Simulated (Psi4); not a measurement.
# HF/3-21G run of C3H2O (propiolaldehyde)

What is the vertical singlet–triplet gap of C3H2O (propiolaldehyde) at HF/3-21G? 

The results are computed with Psi4 1.11.

2 further runs of the same task are left out: 1 that didn't finish, 1 set aside as unsound or not needed.

### Step 1. The structure to begin with

C3H2O: 6 atoms, total charge 0, spin state singlet. SMILES: `C#CC=O`. The shape is that of a PBE0-D4/def2-TZVP optimisation.

Bond lengths: C1–C2 1.202 Å, C2–C3 1.444 Å, C3–O4 1.202 Å, C1–H5 1.066 Å, C3–H6 1.106 Å. Angles: C1–C2–C3 177.4°, C2–C3–O4 123.9°, C2–C1–H5 178.9°, C2–C3–H6 114.4°, O4–C3–H6 121.7°.

### Step 2. Energy and gradient at HF/3-21G

c3h2o.py

```python
import psi4

psi4.set_memory(1600000000)
psi4.set_num_threads(1)
psi4.core.set_output_file('c3h2o.out', False)

geom = psi4.geometry("""
0 1
C     -0.362100     1.068300    -1.031800
C     -0.096200     0.205600    -0.238600
C      0.272800    -0.794900     0.734400
O     -0.319100    -1.829900     0.889400
H     -0.613300     1.822400    -1.741500
H      1.160000    -0.535700     1.342000
symmetry c1
""")

psi4.set_options({
    'reference': 'rhf',
    'puream': True,
    'e_convergence': 1e-09,
    'd_convergence': 1e-08,
    'scf_type': 'pk',
})

result, w = psi4.gradient("hf/3-21G", return_wfn=True)
psi4.oeprop(w, "MAYER_INDICES", "LOWDIN_CHARGES", "DIPOLE")
print('gradient / Eh bohr^-1')
print(result.np.round(6))
print(f'energy = {w.energy():.10f} Eh')
```

Run with:

```bash
python c3h2o.py
```

c3h2o.out:

```text
gradient() will perform analytic gradient computation.

   => Loading Basis Set <=

    Name: 3-21G
    Role: ORBITAL
    Keyword: BASIS

         ---------------------------------------------------------
                                   SCF
                              RHF Reference
                        1 Threads,   1525 MiB Core
         ---------------------------------------------------------

  ==> Geometry <==

    Molecular point group: c1
    Full point group: C1

    Geometry (in Angstrom), charge = 0, multiplicity = 1:

       Center              X                  Y                   Z               Mass
    ------------   -----------------  -----------------  -----------------  -----------------
         C           -0.236587531289     1.479781085662    -1.168648244515    12.000000000000
         C            0.029312468711     0.617081085662    -0.375448244515    12.000000000000
         C            0.398312468711    -0.383418914338     0.597551755485    12.000000000000
         O           -0.193587531289    -1.418418914338     0.752551755485    15.994914619570
         H           -0.487787531289     2.233881085662    -1.878348244515     1.007825032230
         H            1.285512468711    -0.124218914338     1.205151755485     1.007825032230

  Running in c1 symmetry.

  Rotational constants: A =      2.30231  B =      0.16202  C =      0.15137 [cm^-1]
  Rotational constants: A =  69021.55658  B =   4857.19391  C =   4537.85537 [MHz]
  Nuclear repulsion =   89.271270824397206

  Charge       = 0
  Multiplicity = 1
  Electrons    = 28
  Nalpha       = 14
  Nbeta        = 14

  ==> Algorithm <==

  SCF Algorithm Type is PK.
  DIIS enabled.
  MOM disabled.
  Fractional occupation disabled.
  Guess Type is SAD.
  Energy threshold   = 1.00e-09
  Density threshold  = 1.00e-08
  Integral threshold = 1.00e-12

  ==> Primary Basis <==

  Basis Set: 3-21G
    Blend: 3-21G
    Number of shells: 24
    Number of basis functions: 40
    Number of Cartesian functions: 40
    Spherical Harmonics?: true
    Max angular momentum: 1

  ==> Integral Setup <==

  Using in-core PK algorithm.
   Calculation information:
      Number of atoms:                   6
      Number of AO shells:              24
      Number of primitives:             42
      Number of atomic orbitals:        40
      Number of basis functions:        40

      Integral cutoff                 1.00e-12
      Number of threads:                 1

  Performing in-core PK
  Using 673220 doubles for integral storage.
  We computed 40458 shell quartets total.
  Whereas there are 45150 unique shell quartets.

  ==> DiskJK: Disk-Based J/K Matrices <==

    J tasked:                  Yes
    K tasked:                  Yes
    wK tasked:                  No
    Memory [MiB]:             1144
    Schwarz Cutoff:          1E-12

  Minimum eigenvalue in the overlap matrix is 1.2072953999E-03.
  Reciprocal condition number of the overlap matrix is 3.2792809706E-04.
    Using symmetric orthogonalization.

  ==> Pre-Iterations <==

  SCF Guess: Superposition of Atomic Densities via on-the-fly atomic UHF (no occupation information).

   -------------------------
    Irrep   Nso     Nmo
   -------------------------
     A         40      40
   -------------------------
    Total      40      40
   -------------------------

  ==> Iterations <==

                        Total Energy        Delta E     RMS |[F,P]|

   @RHF iter SAD:  -187.44608823234080   -1.87446e+02   0.00000e+00
   @RHF iter   1:  -188.39980132568110   -9.53713e-01   9.73669e-03 ADIIS/DIIS
   @RHF iter   2:  -188.44176159154594   -4.19603e-02   7.91204e-03 ADIIS/DIIS
   @RHF iter   3:  -188.47522647007830   -3.34649e-02   8.32036e-04 ADIIS/DIIS
   @RHF iter   4:  -188.47624611145255   -1.01964e-03   4.23268e-04 ADIIS/DIIS
   @RHF iter   5:  -188.47645365644976   -2.07545e-04   1.72307e-04 ADIIS/DIIS
   @RHF iter   6:  -188.47650132243248   -4.76660e-05   8.02794e-05 DIIS
   @RHF iter   7:  -188.47651685678196   -1.55343e-05   2.58183e-05 DIIS
   @RHF iter   8:  -188.47651867687748   -1.82010e-06   7.86571e-06 DIIS
   @RHF iter   9:  -188.47651895972390   -2.82846e-07   3.60546e-06 DIIS
   @RHF iter  10:  -188.47651903694077   -7.72169e-08   1.22765e-06 DIIS
   @RHF iter  11:  -188.47651904684096   -9.90019e-09   2.00017e-07 DIIS
   @RHF iter  12:  -188.47651904697727   -1.36311e-10   3.59065e-08 DIIS
   @RHF iter  13:  -188.47651904697977   -2.50111e-12   8.93388e-09 DIIS
  Energy and wave function converged.

  ==> Post-Iterations <==

    Orbital Energies [Eh]
    ---------------------

    Doubly Occupied:

       1A    -20.489940     2A    -11.313280     3A    -11.219807
       4A    -11.209648     5A     -1.434342     6A     -1.073099
       7A     -0.914597     8A     -0.755440     9A     -0.718707
      10A     -0.655310    11A     -0.563248    12A     -0.454520
      13A     -0.431835    14A     -0.423387

    Virtual:

      15A      0.089693    16A      0.187754    17A      0.271483
      18A      0.301889    19A      0.307829    20A      0.495692
      21A      0.544025    22A      0.724682    23A      0.907918
      24A      0.938784    25A      0.954265    26A      0.991505
      27A      1.075964    28A      1.127205    29A      1.144328
      30A      1.253252    31A      1.264021    32A      1.328693
      33A      1.427494    34A      1.599234    35A      1.769110
      36A      1.879254    37A      1.924572    38A      2.006230
      39A      2.302619    40A      3.447908

    Final Occupation by Irrep:
              A
    DOCC [    14 ]
    NA   [    14 ]
    NB   [    14 ]

  @RHF Final Energy:  -188.47651904697977

   => Energetics <=

    Nuclear Repulsion Energy =             89.2712708243972060
    One-Electron Energy =                -432.1812599094407688
    Two-Electron Energy =                 154.4334700380637742
    Total Energy =                       -188.4765190469797744

Computation Completed

Properties will be evaluated at   0.000000,   0.000000,   0.000000 [a0]

Properties computed using the SCF density matrix

 Multipole Moments:

 ------------------------------------------------------------------------------------
     Multipole            Electronic (a.u.)      Nuclear  (a.u.)        Total (a.u.)
 ------------------------------------------------------------------------------------

 L = 1.  Multiply by 2.5417464519 to convert [e a0] to [Debye]
 Dipole X            :         -0.3101480            0.7469126            0.4367646
 Dipole Y            :         -0.8769121            1.9709284            1.0940164
 Dipole Z            :          0.2985260           -0.6274852           -0.3289591
 Magnitude           :                                                    1.2230492

 ------------------------------------------------------------------------------------

	total time  =          1 seconds =       0.02 minutes

         ------------------------------------------------------------
                                   SCF GRAD
         ------------------------------------------------------------

  ==> Geometry <==

    Molecular point group: c1
    Full point group: C1

    Geometry (in Angstrom), charge = 0, multiplicity = 1:

       Center              X                  Y                   Z               Mass
    ------------   -----------------  -----------------  -----------------  -----------------
         C           -0.236587531289     1.479781085662    -1.168648244515    12.000000000000
         C            0.029312468711     0.617081085662    -0.375448244515    12.000000000000
         C            0.398312468711    -0.383418914338     0.597551755485    12.000000000000
         O           -0.193587531289    -1.418418914338     0.752551755485    15.994914619570
         H           -0.487787531289     2.233881085662    -1.878348244515     1.007825032230
         H            1.285512468711    -0.124218914338     1.205151755485     1.007825032230

  Nuclear repulsion =   89.271270824397206

  ==> Basis Set <==

  Basis Set: 3-21G
    Blend: 3-21G
    Number of shells: 24
    Number of basis functions: 40
    Number of Cartesian functions: 40
    Spherical Harmonics?: true
    Max angular momentum: 1

  ==> DirectJKGrad: Integral-Direct SCF Gradients <==

    Gradient:                    1
    J tasked:                  Yes
    K tasked:                  Yes
    wK tasked:                  No
    Integrals threads:           1
    Schwarz Cutoff:          1E-12

  -Total Gradient:
     Atom            X                  Y                   Z
    ------   -----------------  -----------------  -----------------
       1       -0.001627861591     0.017044332573    -0.012505244921
       2        0.000863564344    -0.029147197726     0.019699785173
       3       -0.013020246973    -0.009375722125    -0.005306149944
       4        0.003644872587     0.011004245005    -0.003959725711
       5       -0.003204867534     0.007660260795    -0.007777072558
       6        0.013344539167     0.002814081480     0.009848407962

	total time  =          0 seconds =       0.00 minutes

Properties will be evaluated at   0.000000,   0.000000,   0.000000 [a0]
OEProp: No title given, name of density matrix used for the following properties is 'SCF density'

 Multipole Moments:

 ------------------------------------------------------------------------------------
     Multipole            Electronic (a.u.)      Nuclear  (a.u.)        Total (a.u.)
 ------------------------------------------------------------------------------------

 L = 1.  Multiply by 2.5417464519 to convert [e a0] to [Debye]
 Dipole X            :         -0.3101480            0.7469126            0.4367646
 Dipole Y            :         -0.8769121            1.9709284            1.0940164
 Dipole Z            :          0.2985260           -0.6274852           -0.3289591
 Magnitude           :                                                    1.2230492

 ------------------------------------------------------------------------------------
  Lowdin Charges: (a.u.)
   Center  Symbol    Alpha    Beta     Spin     Total
       1     C     3.04918  3.04918  0.00000 -0.09836
       2     C     3.06779  3.06779  0.00000 -0.13559
       3     C     2.90507  2.90507  0.00000  0.18986
       4     O     4.09873  4.09873  0.00000 -0.19745
       5     H     0.41901  0.41901  0.00000  0.16198
       6     H     0.46022  0.46022  0.00000  0.07955

  Total alpha = 14.00000, Total beta = 14.00000, Total charge =  0.00000

  Mayer Bond Indices:

  Irrep: 1 Size: 6 x 6

                 1                   2                   3                   4                   5

    1     0.00000000000000     3.22637348806350     0.02119442745076     0.08255240702848     0.82278882365432
    2     3.22637348806350     0.00000000000000     0.81626886100813    -0.03931077291413     0.02216168101879
    3     0.02119442745076     0.81626886100813     0.00000000000000     1.88620760591438     0.00570515468199
    4     0.08255240702848    -0.03931077291413     1.88620760591438     0.00000000000000     0.00099495774416
    5     0.82278882365432     0.02216168101879     0.00570515468199     0.00099495774416     0.00000000000000
    6     0.01181516956671    -0.02345513175615     0.86509907527566     0.03598316909814     0.00017798911038

                 6

    1     0.01181516956671
    2    -0.02345513175615
    3     0.86509907527566
    4     0.03598316909814
    5     0.00017798911038
    6     0.00000000000000

  Atomic Valences:

 #  #
 Irrep: 1
      1:    4.164724315763769
      2:    4.002038125420128
      3:    3.594475124330912
      4:    1.966427366871019
      5:    0.851828606209636
      6:    0.889620271294742
```

The script printed:

```text
gradient / Eh bohr^-1
[[-0.001628  0.017044 -0.012505]
 [ 0.000864 -0.029147  0.0197  ]
 [-0.01302  -0.009376 -0.005306]
 [ 0.003645  0.011004 -0.00396 ]
 [-0.003205  0.00766  -0.007777]
 [ 0.013345  0.002814  0.009848]]
energy = -188.4765190470 Eh
```

Run time: 0.9 s. Hardware: 1 thread of AMD EPYC 9R45 (Zen 5), shared host; peak memory 0.18 GiB.

[end of part 1 of 2]
